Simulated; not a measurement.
## Molecular dynamics of C₃H₆O₂

The input (input.yaml):

```yaml
crystal:
  periodic: [false, false, false]
  atoms:
    - { symbol: O, position_ang: [-1.477942, 0.93768, -0.166369] }
    - { symbol: C, position_ang: [-0.120899, 0.608343, 0.248874] }
    - { symbol: C, position_ang: [0.003255, -0.444567, 1.315578] }
    - { symbol: O, position_ang: [0.48291, -1.578412, -0.115659] }
    - { symbol: C, position_ang: [0.559409, -0.242343, -0.811094] }
    - { symbol: H, position_ang: [-1.579762, 1.914324, -0.288813] }
    - { symbol: H, position_ang: [0.426404, 1.540629, 0.509449] }
    - { symbol: H, position_ang: [1.260002, -1.641026, 0.523448] }
    - { symbol: H, position_ang: [-1.010447, -0.826001, 1.588108] }
    - { symbol: H, position_ang: [1.600807, 0.00729, -1.079903] }
    - { symbol: H, position_ang: [-0.078337, -0.333118, -1.703117] }
magnetization:
  spin_polarized: true
basis:
  gaussian: { orbitals: "6-31G" }
hamiltonian:
  xc: lda
md:
  timestep: 0.5
  n_steps: 200
  ensemble: nve
  temperature: 300.0
  initial_velocities: maxwell_boltzmann
  seed: 10274
```

Command:

```bash
$ dft run input.yaml --threads 1 --pin off --max-ram 2048MiB --backend cpu --events-out ev --progress --plain --runs-dir out
```

It starts at the highest image of a converged band. Of that band: Neighbouring images differ by up to 1.6 eV, so the band resolves the path poorly. A vibrational analysis at the climbing image gives 2 clearly imaginary modes (377i, 179i cm⁻¹): a point of higher order. A lower path may pass nearby, or the ends, which weren't checked, may share the extra mode.

Output, in part (one step line in 7, the closing report, with atoms numbered from 0):

```
md step     0: t =     0.00 fs  T =   300.0 K  F+E_penalty+E_count = -7236.06658543 eV  E_kin = 0.349002 eV  conserved = -7235.71758343 eV  (37 SCF iters)
md step     7: t =     3.50 fs  T =   174.2 K  F+E_penalty+E_count = -7235.91899195 eV  E_kin = 0.202630 eV  conserved = -7235.71636231 eV  (25 SCF iters)
md step    14: t =     7.00 fs  T =    97.9 K  F+E_penalty+E_count = -7235.83050368 eV  E_kin = 0.113949 eV  conserved = -7235.71655462 eV  (31 SCF iters)
md step    21: t =    10.50 fs  T =   160.1 K  F+E_penalty+E_count = -7235.90351567 eV  E_kin = 0.186259 eV  conserved = -7235.71725681 eV  (31 SCF iters)
md step    28: t =    14.00 fs  T =   170.3 K  F+E_penalty+E_count = -7235.91460881 eV  E_kin = 0.198111 eV  conserved = -7235.71649736 eV  (31 SCF iters)
md step    35: t =    17.50 fs  T =   156.8 K  F+E_penalty+E_count = -7235.89936276 eV  E_kin = 0.182426 eV  conserved = -7235.71693686 eV  (31 SCF iters)
md step    42: t =    21.00 fs  T =   119.9 K  F+E_penalty+E_count = -7235.85615190 eV  E_kin = 0.139456 eV  conserved = -7235.71669609 eV  (31 SCF iters)
md step    49: t =    24.50 fs  T =   162.7 K  F+E_penalty+E_count = -7235.90595675 eV  E_kin = 0.189331 eV  conserved = -7235.71662586 eV  (32 SCF iters)
md step    56: t =    28.00 fs  T =   217.3 K  F+E_penalty+E_count = -7235.96983309 eV  E_kin = 0.252736 eV  conserved = -7235.71709702 eV  (32 SCF iters)
md step    63: t =    31.50 fs  T =   165.9 K  F+E_penalty+E_count = -7235.90936149 eV  E_kin = 0.193023 eV  conserved = -7235.71633851 eV  (31 SCF iters)
md step    70: t =    35.00 fs  T =   191.0 K  F+E_penalty+E_count = -7235.93905096 eV  E_kin = 0.222240 eV  conserved = -7235.71681085 eV  (32 SCF iters)
md step    77: t =    38.50 fs  T =   226.1 K  F+E_penalty+E_count = -7235.98014942 eV  E_kin = 0.263062 eV  conserved = -7235.71708783 eV  (32 SCF iters)
md step    84: t =    42.00 fs  T =   195.4 K  F+E_penalty+E_count = -7235.94385241 eV  E_kin = 0.227358 eV  conserved = -7235.71649445 eV  (31 SCF iters)
md step    91: t =    45.50 fs  T =   192.9 K  F+E_penalty+E_count = -7235.94107257 eV  E_kin = 0.224386 eV  conserved = -7235.71668620 eV  (32 SCF iters)
md step    98: t =    49.00 fs  T =   220.9 K  F+E_penalty+E_count = -7235.97376873 eV  E_kin = 0.257028 eV  conserved = -7235.71674054 eV  (32 SCF iters)
md step   105: t =    52.50 fs  T =   267.8 K  F+E_penalty+E_count = -7236.02859201 eV  E_kin = 0.311558 eV  conserved = -7235.71703433 eV  (32 SCF iters)
md step   112: t =    56.00 fs  T =   228.8 K  F+E_penalty+E_count = -7235.98308044 eV  E_kin = 0.266221 eV  conserved = -7235.71685967 eV  (31 SCF iters)
md step   119: t =    59.50 fs  T =   159.2 K  F+E_penalty+E_count = -7235.90156059 eV  E_kin = 0.185215 eV  conserved = -7235.71634517 eV  (31 SCF iters)
md step   126: t =    63.00 fs  T =   211.9 K  F+E_penalty+E_count = -7235.96340019 eV  E_kin = 0.246510 eV  conserved = -7235.71689023 eV  (32 SCF iters)
md step   133: t =    66.50 fs  T =   250.8 K  F+E_penalty+E_count = -7236.00892023 eV  E_kin = 0.291791 eV  conserved = -7235.71712897 eV  (31 SCF iters)
md step   140: t =    70.00 fs  T =   170.7 K  F+E_penalty+E_count = -7235.91513481 eV  E_kin = 0.198606 eV  conserved = -7235.71652874 eV  (29 SCF iters)
md step   147: t =    73.50 fs  T =   139.2 K  F+E_penalty+E_count = -7235.87852739 eV  E_kin = 0.161987 eV  conserved = -7235.71654088 eV  (31 SCF iters)
md step   154: t =    77.00 fs  T =   209.5 K  F+E_penalty+E_count = -7235.96050553 eV  E_kin = 0.243679 eV  conserved = -7235.71682669 eV  (32 SCF iters)
md step   161: t =    80.50 fs  T =   252.6 K  F+E_penalty+E_count = -7236.01080395 eV  E_kin = 0.293879 eV  conserved = -7235.71692508 eV  (32 SCF iters)
md step   168: t =    84.00 fs  T =   200.1 K  F+E_penalty+E_count = -7235.94944082 eV  E_kin = 0.232793 eV  conserved = -7235.71664750 eV  (33 SCF iters)
md step   175: t =    87.50 fs  T =   177.0 K  F+E_penalty+E_count = -7235.92230116 eV  E_kin = 0.205918 eV  conserved = -7235.71638342 eV  (32 SCF iters)
md step   182: t =    91.00 fs  T =   277.1 K  F+E_penalty+E_count = -7236.03934292 eV  E_kin = 0.322327 eV  conserved = -7235.71701592 eV  (32 SCF iters)
md step   189: t =    94.50 fs  T =   303.2 K  F+E_penalty+E_count = -7236.06976313 eV  E_kin = 0.352728 eV  conserved = -7235.71703533 eV  (31 SCF iters)
md step   196: t =    98.00 fs  T =   206.1 K  F+E_penalty+E_count = -7235.95624010 eV  E_kin = 0.239740 eV  conserved = -7235.71650017 eV  (31 SCF iters)
md step   200: t =   100.00 fs  T =   182.9 K  F+E_penalty+E_count = -7235.92942734 eV  E_kin = 0.212730 eV  conserved = -7235.71669757 eV  (34 SCF iters)
Total energy: -7235.92944830 eV, -265.9155025359 hartree
Atom 0 at    -1.460458     0.909260    -0.212786 Å, force    -0.532410    -0.479992     0.063869 eV/Å
Atom 1 at    -0.118939     0.628629     0.221496 Å, force     0.590414    -0.126535    -0.558469 eV/Å
Atom 2 at     0.143848    -0.355719     1.308695 Å, force    -0.125325    -0.645561     0.273588 eV/Å
Atom 3 at     0.288940    -1.525714    -0.113986 Å, force    -0.820026    -0.139688     0.318834 eV/Å
Atom 4 at     0.665657    -0.223742    -0.768484 Å, force     0.678408     0.195934     0.379513 eV/Å
Atom 5 at    -2.013250     0.371931     0.417652 Å, force    -0.370314     0.060688    -0.356971 eV/Å
Atom 6 at     0.288511     1.607048     0.418177 Å, force     0.871331     0.798699     0.127960 eV/Å
Atom 7 at     0.968141    -2.212075     0.111590 Å, force     0.257516     0.515968    -0.340316 eV/Å
Atom 8 at    -0.860707    -0.735317     1.616797 Å, force    -0.275020    -0.206201     0.569143 eV/Å
Atom 9 at     1.766649    -0.120307    -0.593577 Å, force    -0.490728     0.304362    -0.548822 eV/Å
Atom 10 at     0.305896    -0.156581    -1.810779 Å, force     0.216154    -0.277675     0.071672 eV/Å
Dipole moment:     0.338678    -0.443786    -0.242747 e Å
```

All steps were run. The conserved energy stayed within 0.15 meV per atom of its start (net change 0.08 meV per atom), so the integration is sound. A run of 0.1 ps of so small a system gives no equilibrium averages. The orbitals were unrestricted but ended closed-shell. Limits of this set-up: no polarisation functions.

Between its relaxed ends the band would form O4–H8 and break C3–O4, C3–H8. These pairs go: O4–H8 1.01 → 0.99 Å, C3–O4 1.89 → 1.85 Å, C3–H8 1.91 → 2.36 Å. In the last frame they stand as after the step (other bonds may differ from the relaxed reactants and products). It ends as one piece, C3H6O2. Pairs count as bonded within 1.25 times the sum of covalent radii (0.12 Å more for H–H).

Last frame:

```xyz
11
Properties=species:S:1:pos:R:3
O -1.460 0.909 -0.213
C -0.119 0.629 0.222
C 0.144 -0.356 1.309
O 0.289 -1.526 -0.114
C 0.666 -0.224 -0.768
H -2.013 0.372 0.418
H 0.288 1.607 0.418
H 0.968 -2.212 0.112
H -0.861 -0.735 1.617
H 1.767 -0.120 -0.594
H 0.306 -0.157 -1.811
```

The run took 11 min on 1 thread of AMD EPYC (Zen 3) (shared host), peak memory 0.13 GiB.
